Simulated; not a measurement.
Structure optimisation: protactinium, body-centred tetragonal

Level of theory: DFT, r2SCAN, plane waves (500 eV) with PAW, scalar-relativistic. (PAW data from PBE, frozen cores regenerated.)

k-point mesh 13×13×11, Fermi-Dirac smearing 0.1 eV, no spin polarisation. The volume is held at 97.5 % of the element's usual volume; shape and atoms relax.

Starting structure:

```xyz
1
Lattice="-1.9460 1.9460 1.6054 1.9460 -1.9460 1.6054 1.9460 1.9460 -1.6054" Properties=species:S:1:pos:R:3 pbc="T T T"
Pa    0.0000    0.0000    0.0000
```

Question: What cell and pressure does it end with?

Answer: C2/m (spin ignored) with a = 3.915 Å, c = 3.173 Å (c/a = 0.811), at 0.8 GPa.

Question: How much energy does the relaxation gain?

Answer: 3.3 meV per atom.

The k-point mesh keeps fewer symmetry operations than the starting structure has, so the cell can leave it.

The r2SCAN relaxation behind this took 26 s of wall time on 4 threads (processor not recorded). The program was a development build.
